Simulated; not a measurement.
Nudged elastic band run: CH8BN

The input (input.yaml):

```yaml
crystal:
  periodic: [false, false, false]
  atoms:
    - { symbol: B, position_ang: [0.093121, -0.271389, 0.049706] }
    - { symbol: H, position_ang: [0.481876, 0.643511, 0.779923] }
    - { symbol: H, position_ang: [0.95438, -0.658555, -0.743845] }
    - { symbol: H, position_ang: [-0.989275, -0.032557, -0.49008] }
    - { symbol: "N", position_ang: [-0.190436, -1.539818, 1.045779] }
    - { symbol: H, position_ang: [-0.576765, -2.308476, 0.477913] }
    - { symbol: C, position_ang: [0.985256, -2.016, 1.806482] }
    - { symbol: H, position_ang: [1.770555, -2.306988, 1.08503] }
    - { symbol: H, position_ang: [1.372958, -1.174105, 2.408786] }
    - { symbol: H, position_ang: [0.738655, -2.872768, 2.465678] }
    - { symbol: H, position_ang: [-0.944025, -1.270055, 1.695329] }
basis:
  gaussian: { orbitals: def2-SVP }
hamiltonian:
  xc: pbe
neb:
  order_check: false
  images: 5
  f_tol: 0.05
  max_iterations: 60
  spring: 50.0
  final_atoms:
    - { symbol: B, position_ang: [0.37167704, -0.7904285, -0.58352967] }
    - { symbol: H, position_ang: [-1.38836678, 0.22068964, 3.04681506] }
    - { symbol: H, position_ang: [1.47542945, -0.30593952, -0.76372863] }
    - { symbol: H, position_ang: [-0.57365963, -0.54922335, -1.31126929] }
    - { symbol: "N", position_ang: [0.18045017, -1.65472873, 0.49832764] }
    - { symbol: H, position_ang: [-0.74674023, -2.06589838, 0.64055943] }
    - { symbol: C, position_ang: [1.16458159, -2.08673148, 1.47578812] }
    - { symbol: H, position_ang: [1.30858177, -3.1890905, 1.45773072] }
    - { symbol: H, position_ang: [2.13701772, -1.60878336, 1.25147192] }
    - { symbol: H, position_ang: [0.8700137, -1.80252122, 2.50976239] }
    - { symbol: H, position_ang: [-1.10268481, 0.0254554, 2.35877331] }
  initial_path:
    images:
      - { positions_ang: [[0.093121, -0.271389, 0.049706], [0.481876, 0.643511, 0.779923], [0.95438, -0.658555, -0.743845], [-0.989275, -0.032557, -0.49008], [-0.190436, -1.539818, 1.045779], [-0.576765, -2.308476, 0.477913], [0.985256, -2.016, 1.806482], [1.770555, -2.306988, 1.08503], [1.372958, -1.174105, 2.408786], [0.738655, -2.872768, 2.465678], [-0.944025, -1.270055, 1.695329]] }
      - { positions_ang: [[0.01946779, -0.1997149, 0.02694747], [0.29394566, 0.42376007, 1.02668512], [0.92997261, -0.43585396, -0.71119486], [-1.05029049, -0.07292916, -0.52015367], [-0.0913451, -1.62075748, 0.8984408], [-0.50609004, -2.40331849, 0.35507947], [0.97263793, -2.02084821, 1.79901265], [1.57250936, -2.5760988, 1.34161681], [1.54663259, -1.26878993, 2.16971523], [0.62825747, -2.48402114, 2.54316949], [-0.61939778, -1.14862801, 1.65138249]] }
      - { positions_ang: [[-0.05418541, -0.12804079, 0.00418895], [0.10601531, 0.20400915, 1.27344724], [0.90556521, -0.21315292, -0.67854473], [-1.11130598, -0.11330131, -0.55022735], [0.0077458, -1.70169697, 0.7511026], [-0.43541508, -2.49816097, 0.23224595], [0.96001985, -2.02569642, 1.7915433], [1.37446373, -2.84520961, 1.59820362], [1.72030718, -1.36347487, 1.93064446], [0.51785994, -2.09527428, 2.62066098], [-0.29477055, -1.02720101, 1.60743598]] }
      - { positions_ang: [[-0.12783862, -0.05636669, -0.01856958], [-0.08191503, -0.01574178, 1.52020937], [0.88115782, 0.00954812, -0.64589459], [-1.17232147, -0.15367347, -0.58030102], [0.1068367, -1.78263645, 0.6037644], [-0.36474012, -2.59300346, 0.10941242], [0.94740178, -2.03054464, 1.78407394], [1.17641809, -3.11432041, 1.85479043], [1.89398177, -1.4581598, 1.69157369], [0.4074624, -1.70652741, 2.69815247], [0.02985667, -0.90577402, 1.56348948]] }
      - { positions_ang: [[0.0386666, -0.30105396, -0.20688961], [-0.51739894, 0.0630687, 2.02907793], [1.07924836, -0.09561443, -0.68517261], [-0.97276753, -0.28552343, -0.82395711], [0.13137452, -1.74000054, 0.56861881], [-0.49207349, -2.41730177, 0.28646142], [1.01979505, -2.04927358, 1.681312], [1.22047265, -3.13924377, 1.72243719], [1.97499376, -1.50836766, 1.5448731], [0.56164617, -1.73852535, 2.63535578], [-0.34765715, -0.59536421, 1.82858409]] }
      - { positions_ang: [[0.20517182, -0.54574123, -0.39520964], [-0.95288286, 0.14187917, 2.5379465], [1.27733891, -0.20077698, -0.72445062], [-0.77321358, -0.41737339, -1.0676132], [0.15591235, -1.69736464, 0.53347323], [-0.61940686, -2.24160007, 0.46351043], [1.09218832, -2.06800253, 1.57855006], [1.26452721, -3.16416713, 1.59008396], [2.05600574, -1.55857551, 1.39817251], [0.71582994, -1.77052329, 2.57255908], [-0.72517098, -0.2849544, 2.0936787]] }
      - { positions_ang: [[0.37167704, -0.7904285, -0.58352967], [-1.38836678, 0.22068964, 3.04681506], [1.47542945, -0.30593952, -0.76372863], [-0.57365963, -0.54922335, -1.31126929], [0.18045017, -1.65472873, 0.49832764], [-0.74674023, -2.06589838, 0.64055943], [1.16458159, -2.08673148, 1.47578812], [1.30858177, -3.1890905, 1.45773072], [2.13701772, -1.60878336, 1.25147192], [0.8700137, -1.80252122, 2.50976239], [-1.10268481, 0.0254554, 2.35877331]] }
```

Command:

```bash
$ dft run input.yaml --threads 2 --pin off --max-ram 3072MiB --backend cpu --events-out ev --progress --plain --runs-dir out
```

Output, in part (warnings, iteration lines, the closing report on the highest movable image, with atoms numbered from 0):

```
NEB end point (image 0): max|allowed force component| = 7.991e-3 eV/Å (the criterion of neb.relax_end_points is 1.000e-2)
NEB end point (image 6): max|allowed force component| = 2.846e-2 eV/Å (the criterion of neb.relax_end_points is 1.000e-2)
NEB iter   1: max|band force component| = 8.087e0 eV/Å  barrier→ = 4.9101 eV  barrier← = 4.7913 eV  Δτ_max = 0.1983 Å  (183 SCF iters)
NEB iter   2: max|band force component| = 4.009e0 eV/Å  barrier→ = 3.5042 eV  barrier← = 3.3853 eV  Δτ_max = 0.2000 Å  (152 SCF iters)
NEB iter   3: max|band force component| = 2.623e0 eV/Å  barrier→ = 2.3031 eV  barrier← = 2.1843 eV  Δτ_max = 0.1988 Å  (152 SCF iters)
NEB iter   4: max|band force component| = 1.205e0 eV/Å  barrier→ = 1.8961 eV  barrier← = 1.7772 eV  Δτ_max = 0.1606 Å  (139 SCF iters)
NEB iter   5: max|band force component| = 7.823e-1 eV/Å  barrier→ = 1.7373 eV  barrier← = 1.6184 eV  CI = image 3  Δτ_max = 0.1949 Å  (138 SCF iters)
NEB iter   6: max|band force component| = 1.038e0 eV/Å  barrier→ = 1.9135 eV  barrier← = 1.7946 eV  CI = image 3  Δτ_max = 0.0992 Å  (142 SCF iters)
NEB iter   7: max|band force component| = 6.032e-1 eV/Å  barrier→ = 1.7986 eV  barrier← = 1.6797 eV  CI = image 3  Δτ_max = 0.1974 Å  (143 SCF iters)
NEB iter   8: max|band force component| = 5.580e-1 eV/Å  barrier→ = 1.6588 eV  barrier← = 1.5399 eV  CI = image 3  Δτ_max = 0.1976 Å  (138 SCF iters)
NEB iter   9: max|band force component| = 2.609e-1 eV/Å  barrier→ = 1.6004 eV  barrier← = 1.4815 eV  CI = image 3  Δτ_max = 0.1145 Å  (137 SCF iters)
NEB iter  10: max|band force component| = 2.383e-1 eV/Å  barrier→ = 1.5872 eV  barrier← = 1.4684 eV  CI = image 3  Δτ_max = 0.1183 Å  (140 SCF iters)
NEB iter  11: max|band force component| = 1.377e-1 eV/Å  barrier→ = 1.5809 eV  barrier← = 1.4620 eV  CI = image 3  Δτ_max = 0.0544 Å  (140 SCF iters)
NEB iter  12: max|band force component| = 6.466e-2 eV/Å  barrier→ = 1.5783 eV  barrier← = 1.4595 eV  CI = image 3  Δτ_max = 0.0449 Å  (143 SCF iters)
NEB iter  13: max|band force component| = 6.248e-2 eV/Å  barrier→ = 1.5775 eV  barrier← = 1.4586 eV  CI = image 3  Δτ_max = 0.0182 Å  (144 SCF iters)
NEB iter  14: max|band force component| = 3.142e-2 eV/Å  barrier→ = 1.5772 eV  barrier← = 1.4583 eV  CI = image 3  Δτ_max = 0.0000 Å  (271 SCF iters)
Total energy: -3324.77529467 eV, -122.1832384656 hartree
Atom 0 at    -0.010457    -0.377655     0.105165 Å, force    -0.003549     0.003546     0.019958 eV/Å
Atom 1 at    -0.764689     0.459361     0.941747 Å, force     0.001121    -0.010859     0.004377 eV/Å
Atom 2 at     1.060556     0.207292     0.099572 Å, force     0.001178     0.001125    -0.002883 eV/Å
Atom 3 at    -0.692747    -0.399499    -0.905418 Å, force    -0.001629    -0.002051     0.003077 eV/Å
Atom 4 at    -0.019331    -1.697500     0.942338 Å, force    -0.012140    -0.021076    -0.002881 eV/Å
Atom 5 at    -0.657493    -2.427337     0.624996 Å, force    -0.002543     0.004859    -0.011538 eV/Å
Atom 6 at     1.121765    -2.172541     1.709174 Å, force     0.003387     0.008947     0.031248 eV/Å
Atom 7 at     1.260048    -3.265745     1.576530 Å, force    -0.000231     0.000697     0.002476 eV/Å
Atom 8 at     2.055353    -1.675684     1.371805 Å, force     0.005697     0.000171    -0.005142 eV/Å
Atom 9 at     1.027523    -1.988743     2.805961 Å, force     0.000353    -0.000342    -0.022528 eV/Å
Atom 10 at    -0.684228    -0.469148     1.308832 Å, force     0.008357     0.014982    -0.016166 eV/Å
Dipole moment:    -0.088441    -0.349586     0.293200 e Å
```

The run converged. The profile has 2 maxima (images 1, 3) with wells between them (image 2): this band takes more than one step, which may be the mechanism or a detour left from its start path. Neighbouring images differ by up to 1.5 eV, so the band resolves the path poorly. The order of the stationary point at the top wasn't checked. The orbitals stay closed-shell, which can raise the energy where a bond breaks towards radicals; this wasn't checked here.

Final band (atoms are numbered from 1 in the order of the input):

| image | path coordinate (Å) | energy (kJ/mol) | B1–H2 (Å) | N5–H11 (Å) | H2–H11 (Å) |
| --- | --- | --- | --- | --- | --- |
| 0 | 0.00 | 0.0 | 1.23 | 1.03 | 2.56 |
| 1 | 1.55 | 11.9 | 1.23 | 1.03 | 2.53 |
| 2 | 3.10 | 9.3 | 1.23 | 1.03 | 2.34 |
| 3 | 4.65 | 152.2 | 1.40 | 1.44 | 1.00 |
| 4 | 5.86 | 27.7 | 2.57 | 2.43 | 0.77 |
| 5 | 7.07 | 12.7 | 3.64 | 2.84 | 0.77 |
| 6 | 8.29 | 11.5 | 4.16 | 2.82 | 0.77 |

Time of the run: 88 s on 2 threads of Arm Neoverse V1 (shared host), peak memory 0.11 GiB.
